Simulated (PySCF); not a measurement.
# C4H12N+: runs on many settings

Which settings matter for C4H12N+ (`CC(C)C[NH3+]`)?

Programs: PySCF 2.14.0, with density-fitted response routines of our own. Each step states its level of theory. These are calculated values for one molecule, in the gas phase or a continuum, unless marked as measured. Atoms count from 0, in the outputs and in this text.

### 1 Starting geometry

17 atoms, charge 1, multiplicity 1; geometry from: GFN2-xTB.

Bonds of the start (Å): C0–C1 1.53, C1–C2 1.53, C1–C3 1.53, C3–N4 1.49, C0–H5 1.09, C0–H6 1.09, C0–H7 1.09, C1–H8 1.09, C2–H9 1.09, C2–H10 1.09, C2–H11 1.09, C3–H12 1.09, C3–H13 1.09, N4–H14 1.03, N4–H15 1.03, N4–H16 1.03.

### 2 J couplings: wB97X-D/pcSseg-0 in tetrahydrofuran

Job settings and geometry (Å):

```
{"job": {"kind": "j", "xc": "wB97X-D", "basis": "pcSseg-0", "solvent": "tetrahydrofuran", "grid": 3}, "charge": 1, "multiplicity": 1}
C     -1.204874    -1.084214    -0.291136
C     -0.479473    -0.007621     0.514298
C     -0.838136     1.392119     0.018328
C      1.035567    -0.230218     0.500763
N      1.554728    -0.132496    -0.895828
H     -0.911753    -2.080709     0.029643
H     -2.275447    -0.993546    -0.134883
H     -1.033742    -0.986107    -1.362693
H     -0.791481    -0.091614     1.558262
H     -0.283310     2.155456     0.558071
H     -1.894531     1.576224     0.188041
H     -0.665719     1.509818    -1.051025
H      1.536636     0.522278     1.110553
H      1.278862    -1.218517     0.892197
H      1.319654     0.798587    -1.266543
H      1.077080    -0.841038    -1.469816
H      2.568942    -0.276371    -0.941748
```

With the program's defaults for keys left out, this is: wB97X-D/pcSseg-0 indirect spin-spin coupling, non-relativistic, IEF-PCM tetrahydrofuran.

Command:

```
OMP_NUM_THREADS=1 python probes_run.py task.json out
```

This one command runs all jobs of the session in turn.

The program printed:

```text
coarse grid: 12848 points
cycle   1  E = -213.6987150555  dE =  6.915e-01  |g| = 3.266e-01  |ddm| = 3.417e+00
cycle   2  E = -213.7203740775  dE = -2.166e-02  |g| = 2.599e-01  |ddm| = 7.470e-01
cycle   3  E = -213.7333531483  dE = -1.298e-02  |g| = 2.958e-02  |ddm| = 1.917e-01
cycle   4  E = -213.7335820742  dE = -2.289e-04  |g| = 1.196e-02  |ddm| = 5.540e-02
cycle   5  E = -213.7336162448  dE = -3.417e-05  |g| = 1.767e-03  |ddm| = 1.264e-02
cycle   6  E = -213.7336172573  dE = -1.013e-06  |g| = 1.563e-04  |ddm| = 3.809e-03
final grid: 188072 points
cycle   7  E = -213.7122118688  dE = -7.880e-05  |g| = 6.548e-03  |ddm| = 3.559e-02
cycle   8  E = -213.7122168371  dE = -4.968e-06  |g| = 4.782e-03  |ddm| = 8.998e-03
cycle   9  E = -213.7122219363  dE = -5.099e-06  |g| = 4.051e-04  |ddm| = 4.266e-03
cycle  10  E = -213.7122219698  dE = -3.345e-08  |g| = 2.395e-04  |ddm| = 6.568e-04
cycle  11  E = -213.7122219822  dE = -1.240e-08  |g| = 1.039e-05  |ddm| = 2.340e-04
cycle  12  E = -213.7122219822  dE = -7.407e-11  |g| = 3.426e-06  |ddm| = 4.353e-05
converged SCF energy = -213.7122219822

Indirect spin-spin couplings (Hz)
  i      j    bonds     total        FC       PSO       DSO        SD
  0 C    1 C    1     67.744    67.637    -0.116     0.223         -
  0 C    2 C    2     -0.656    -0.508    -0.152     0.003         -
  0 C    3 C    2     -2.897    -2.784    -0.129     0.016         -
  0 C    4 N    3     -1.885    -1.923     0.038    -0.005     0.005
  0 C    5 H    1    128.843   126.544     1.514     0.784         -
  0 C    6 H    1    132.406   130.175     1.464     0.766         -
  0 C    7 H    1    125.707   123.277     1.598     0.832         -
  0 C    8 H    2     -6.749    -6.769     0.130    -0.110         -
  0 C    9 H    3      8.958     9.213     0.189    -0.444         -
  0 C   10 H    3      1.431     1.421     0.021    -0.011         -
  0 C   11 H    3      3.454     3.412     0.006     0.036         -
  0 C   12 H    3      6.339     6.596     0.189    -0.446         -
  0 C   13 H    3      2.232     2.163     0.033     0.036         -
  0 C   14 H    4     -0.228    -0.158     0.036    -0.106         -
  0 C   16 H    4     -0.213     0.025     0.137    -0.375         -
  1 C    2 C    1     67.113    67.005    -0.115     0.223         -
  1 C    3 C    1     66.994    67.289    -0.546     0.251         -
  1 C    4 N    2      0.325     0.323     0.013    -0.010    -0.001
  1 C    5 H    2     -4.764    -4.818     0.135    -0.081         -
  1 C    6 H    2     -5.438    -5.545     0.166    -0.060         -
  1 C    7 H    2     -5.352    -5.432     0.154    -0.074         -
  1 C    8 H    1    135.764   133.370     1.257     1.137         -
  1 C    9 H    2     -4.806    -4.860     0.135    -0.081         -
  1 C   10 H    2     -5.451    -5.558     0.166    -0.059         -
  1 C   11 H    2     -5.396    -5.475     0.154    -0.074         -
  1 C   12 H    2     -4.982    -5.006     0.064    -0.040         -
  1 C   13 H    2     -4.970    -4.994     0.064    -0.040         -
  1 C   14 H    3      1.365     1.291    -0.018     0.092         -
  1 C   15 H    3      1.360     1.285    -0.018     0.093         -
  1 C   16 H    3      6.046     6.383     0.179    -0.516         -
  2 C    3 C    2     -2.906    -2.793    -0.129     0.016         -
  2 C    4 N    3     -1.900    -1.938     0.038    -0.005     0.005
  2 C    5 H    3      8.941     9.195     0.189    -0.444         -
  2 C    6 H    3      1.432     1.422     0.021    -0.011         -
  2 C    7 H    3      3.428     3.386     0.006     0.035         -
  2 C    8 H    2     -6.740    -6.760     0.130    -0.109         -
  2 C    9 H    1    129.393   127.094     1.515     0.784         -
  2 C   10 H    1    132.256   130.026     1.464     0.766         -
  2 C   11 H    1    125.675   123.246     1.597     0.832         -
  2 C   12 H    3      2.230     2.162     0.033     0.036         -
  2 C   13 H    3      6.312     6.569     0.189    -0.446         -
  2 C   14 H    4     -0.185    -0.445    -0.124     0.384         -
  2 C   15 H    4     -0.230    -0.160     0.036    -0.106         -
  2 C   16 H    4     -0.212     0.025     0.137    -0.375         -
  3 C    4 N    1    -13.262   -11.781    -0.576    -0.086    -0.818
  3 C    5 H    3      3.061     3.053    -0.081     0.089         -
  3 C    6 H    3      9.891    10.133     0.166    -0.409         -
  3 C    7 H    3      1.687     1.745    -0.009    -0.049         -
  3 C    8 H    2     -2.509    -2.637     0.114     0.013         -
  3 C    9 H    3      3.074     3.066    -0.081     0.089         -
  3 C   10 H    3      9.870    10.112     0.166    -0.409         -
  3 C   11 H    3      1.656     1.714    -0.008    -0.050         -
  3 C   12 H    1    152.028   150.504     0.565     0.958         -
  3 C   13 H    1    151.689   150.164     0.566     0.959         -
  3 C   14 H    2     -3.976    -4.038     0.274    -0.212         -
  3 C   15 H    2     -3.968    -4.030     0.273    -0.210         -
  3 C   16 H    2     -3.124    -3.092     0.307    -0.339         -
  4 N    6 H    4     -0.313    -0.393    -0.063     0.131     0.012
  4 N    7 H    4     -0.433    -0.390     0.024    -0.089     0.021
  4 N    8 H    3     -4.875    -4.957    -0.089     0.182    -0.011
  4 N   10 H    4     -0.314    -0.394    -0.063     0.131     0.012
  4 N   11 H    4     -0.439    -0.397     0.024    -0.088     0.021
  4 N   12 H    2      0.603     0.657    -0.153     0.066     0.033
  4 N   13 H    2      0.571     0.625    -0.153     0.065     0.033
  4 N   14 H    1    -71.235   -69.455    -1.755    -0.338     0.313
  4 N   15 H    1    -71.135   -69.355    -1.754    -0.338     0.312
  4 N   16 H    1    -76.029   -74.264    -1.741    -0.303     0.279
  5 H    6 H    2    -12.291   -10.987     0.973    -2.276         -
  5 H    7 H    2    -10.247    -8.982     0.988    -2.253         -
  5 H    8 H    3      1.297     1.605     0.086    -0.394         -
  5 H    9 H    4      0.847     1.835     0.806    -1.795         -
  5 H   10 H    4     -0.912    -0.010     0.638    -1.540         -
  5 H   11 H    4     -0.991    -0.093     0.622    -1.520         -
  5 H   12 H    4     -0.897    -0.019     0.634    -1.512         -
  5 H   13 H    4      0.645    -0.137    -0.716     1.498         -
  5 H   14 H    5     -0.790     0.048     0.504    -1.342         -
  5 H   15 H    5      0.644     0.046    -0.460     1.058         -
  5 H   16 H    5     -0.682     0.018     0.387    -1.086         -
  6 H    7 H    2    -12.255   -11.091     0.923    -2.087         -
  6 H    8 H    3      3.203     3.339    -0.056    -0.080         -
  6 H    9 H    4     -0.912    -0.009     0.638    -1.541         -
  6 H   10 H    4      0.469    -0.059    -0.557     1.085         -
  6 H   11 H    4     -0.497    -0.137     0.125    -0.485         -
  6 H   12 H    4     -0.328     0.625     0.805    -1.757         -
  6 H   13 H    4     -0.844    -0.047     0.591    -1.388         -
  6 H   14 H    5     -0.663     0.008     0.471    -1.142         -
  6 H   15 H    5     -0.627    -0.133     0.409    -0.904         -
  6 H   16 H    5     -1.097    -0.063     0.709    -1.742         -
  7 H    8 H    3      6.486     8.091     1.075    -2.679         -
  7 H    9 H    4     -0.997    -0.099     0.622    -1.520         -
  7 H   10 H    4     -0.501    -0.137     0.127    -0.490         -
  7 H   11 H    4      0.565    -0.162    -0.718     1.445         -
  7 H   12 H    4     -1.359    -0.354     0.711    -1.715         -
  7 H   13 H    4     -0.657    -0.154     0.260    -0.763         -
  7 H   14 H    5      0.190    -0.025    -0.347     0.562         -
  7 H   15 H    5      1.443    -0.527    -1.375     3.344         -
  7 H   16 H    5     -0.823     0.014     0.440    -1.277         -
  8 H    9 H    3      1.289     1.597     0.086    -0.395         -
  8 H   10 H    3      3.217     3.351    -0.058    -0.075         -
  8 H   11 H    3      6.461     8.066     1.075    -2.679         -
  8 H   12 H    3      1.725     1.792    -0.004    -0.063         -
  8 H   13 H    3      1.715     1.784    -0.003    -0.066         -
  8 H   14 H    4     -1.345    -0.358     0.735    -1.722         -
  8 H   15 H    4     -1.341    -0.354     0.735    -1.721         -
  8 H   16 H    4     -0.598     0.519     0.871    -1.987         -
  9 H   10 H    2    -12.297   -10.993     0.972    -2.276         -
  9 H   11 H    2    -10.224    -8.958     0.988    -2.255         -
  9 H   12 H    4      0.643    -0.140    -0.716     1.499         -
  9 H   13 H    4     -0.896    -0.018     0.634    -1.513         -
  9 H   14 H    5      0.644     0.046    -0.461     1.059         -
  9 H   15 H    5     -0.790     0.048     0.504    -1.342         -
  9 H   16 H    5     -0.682     0.017     0.386    -1.085         -
 10 H   11 H    2    -12.237   -11.073     0.923    -2.088         -
 10 H   12 H    4     -0.845    -0.048     0.590    -1.387         -
 10 H   13 H    4     -0.334     0.619     0.805    -1.757         -
 10 H   14 H    5     -0.637    -0.141     0.409    -0.905         -
 10 H   15 H    5     -0.665     0.007     0.472    -1.143         -
 10 H   16 H    5     -1.097    -0.064     0.709    -1.742         -
 11 H   12 H    4     -0.659    -0.154     0.261    -0.767         -
 11 H   13 H    4     -1.363    -0.359     0.711    -1.715         -
 11 H   14 H    5      1.427    -0.540    -1.373     3.339         -
 11 H   15 H    5      0.187    -0.027    -0.346     0.560         -
 11 H   16 H    5     -0.819     0.018     0.440    -1.277         -
 12 H   13 H    2    -11.760   -10.639     0.916    -2.037         -
 12 H   14 H    3      1.278     1.681     0.024    -0.427         -
 12 H   15 H    3      5.766     7.868     1.264    -3.366         -
 12 H   16 H    3      0.840     1.361     0.115    -0.636         -
 13 H   14 H    3      5.777     7.879     1.264    -3.367         -
 13 H   15 H    3      1.292     1.689     0.020    -0.418         -
 13 H   16 H    3      0.834     1.356     0.115    -0.637         -
 14 H   15 H    2    -11.283    -8.991     1.348    -3.640         -
 14 H   16 H    2    -11.142    -8.593     1.560    -4.109         -
 15 H   16 H    2    -11.152    -8.599     1.561    -4.114         -
```

Run time: 10 s. Hardware: 1 thread of Arm Neoverse V1, shared host.

The basis is not made for couplings: without tight functions at the nuclei these values are rough.

Beyond four bonds or across contacts, the largest of 1 Hz or more: H7–H15 1.4 Hz, H11–H14 1.4 Hz, H10–H16 -1.1 Hz, H6–H16 -1.1 Hz.

Couplings of 1 Hz or more over one to four bonds, nine at most for each number, with means over like pairs (isotopes 13C, 1H, 15N):

```csv
pair,bonds,J (Hz),Fermi contact (Hz),dihedral (°)
C3–H12,1,151.9,150.3,–
C1–H8,1,135.8,133.4,–
C0–H5,1,129.0,126.7,–
N4–H14,1,-72.8,-71.0,–
C0–C1,1,67.4,67.3,–
C1–C3,1,67.0,67.3,–
C3–N4,1,-13.3,-11.8,–
H12–H13,2,-11.8,-10.6,–
H5–H6,2,-11.6,-10.3,–
H14–H15,2,-11.2,-8.7,–
C0–H8,2,-6.7,-6.8,–
C1–H5,2,-5.2,-5.3,–
C1–H12,2,-5.0,-5.0,–
C3–H14,2,-3.7,-3.7,–
C0–C3,2,-2.9,-2.8,–
C3–H8,2,-2.5,-2.6,–
N4–H8,3,-4.9,-5.0,-180
C3–H5,3,4.9,5.0,–
C0–H9,3,4.6,4.7,–
C0–H12,3,4.3,4.4,–
H5–H8,3,3.7,4.3,–
C1–H14,3,2.9,3.0,–
H12–H14,3,2.6,3.6,–
C0–N4,3,-1.9,-1.9,62
H8–H12,3,1.7,1.8,-60
H8–H14,4,-1.1,-0.1,–
```

Means hide unlike values in this fixed geometry: C3–H5 from 1.7 to 9.9 Hz; C0–H9 from 1.4 to 9.0 Hz; C0–H12 from 2.2 to 6.3 Hz. They hold only if the pairs exchange fast.

The spin-dipole term was solved for some atoms only; pairs without it lack that part.

### 3 Shielding tensors: revPBE/pcSseg-1

The job, as its differences from that of step 2:

```diff
@@ -1,2 +1,2 @@
-{"job": {"kind": "j", "xc": "wB97X-D", "basis": "pcSseg-0", "solvent": "tetrahydrofuran", "grid": 3}, "charge": 1, "multiplicity": 1}
+{"job": {"kind": "nmr", "xc": "revPBE", "basis": "pcSseg-1", "pop": true, "scf": {"aux": "cc-pvdz-ri", "max_cycle": 100}}, "charge": 1, "multiplicity": 1}
 C     -1.204874    -1.084214    -0.291136
```

Level: GIAO revPBE/pcSseg-1 NMR shielding, non-relativistic, gas phase.

The program printed:

```text
final grid: 120288 points
cycle   1  E = -213.9999791281  dE =  4.284e-01  |g| = 4.934e-01  |ddm| = 3.325e+00
cycle   2  E = -213.9331474215  dE =  6.683e-02  |g| = 7.005e-01  |ddm| = 1.260e+00
cycle   3  E = -214.0690094400  dE = -1.359e-01  |g| = 7.823e-02  |ddm| = 7.327e-01
cycle   4  E = -214.0703106642  dE = -1.301e-03  |g| = 2.250e-02  |ddm| = 8.689e-02
cycle   5  E = -214.0704103239  dE = -9.966e-05  |g| = 8.393e-03  |ddm| = 2.042e-02
cycle   6  E = -214.0704257734  dE = -1.545e-05  |g| = 1.716e-03  |ddm| = 8.362e-03
cycle   7  E = -214.0704264727  dE = -6.993e-07  |g| = 4.748e-04  |ddm| = 2.189e-03
cycle   8  E = -214.0704265149  dE = -4.226e-08  |g| = 1.718e-04  |ddm| = 3.810e-04
cycle   9  E = -214.0704265215  dE = -6.596e-09  |g| = 1.541e-05  |ddm| = 1.482e-04
cycle  10  E = -214.0704265216  dE = -4.917e-11  |g| = 7.584e-06  |ddm| = 2.101e-05
converged SCF energy = -214.0704265216

GIAO shielding tensors (ppm)
atom      isotropic    diamagn.    paramagn.     s11        s22        s33       span
  0 C      164.774     249.497     -84.723    144.087    159.947    190.287     46.200
  1 C      151.486     248.694     -97.208    145.301    152.881    156.276     10.975
  2 C      164.779     249.543     -84.764    144.074    159.970    190.292     46.218
  3 C      126.921     252.853    -125.932    108.744    132.509    139.510     30.766
  4 N      213.435     318.367    -104.932    209.369    213.248    217.688      8.319
  5 H       30.501      30.527      -0.026     26.179     27.452     37.871     11.692
  6 H       29.596      29.471       0.125     25.222     27.146     36.421     11.199
  7 H       31.098      32.116      -1.018     27.550     30.038     35.707      8.157
  8 H       29.078      32.034      -2.956     25.914     25.966     35.353      9.440
  9 H       30.502      30.584      -0.083     26.180     27.456     37.870     11.691
 10 H       29.596      29.507       0.089     25.222     27.145     36.421     11.199
 11 H       31.097      32.149      -1.051     27.553     30.031     35.708      8.155
 12 H       28.207      31.446      -3.239     23.970     26.967     33.685      9.715
 13 H       28.209      31.423      -3.214     23.973     26.969     33.685      9.712
 14 H       26.598      30.434      -3.836     19.010     25.697     35.086     16.076
 15 H       26.592      30.386      -3.794     19.002     25.694     35.080     16.078
 16 H       27.050      25.892       1.159     20.534     22.484     38.133     17.599
```

Wall time 16 s (1 thread of Arm Neoverse V1, shared host).

The run ended normally, but its values are not to be used for the molecule: the fitting basis cc-pvdz-ri is not made for Coulomb and exchange fitting here.

[end of part 1 of 3]
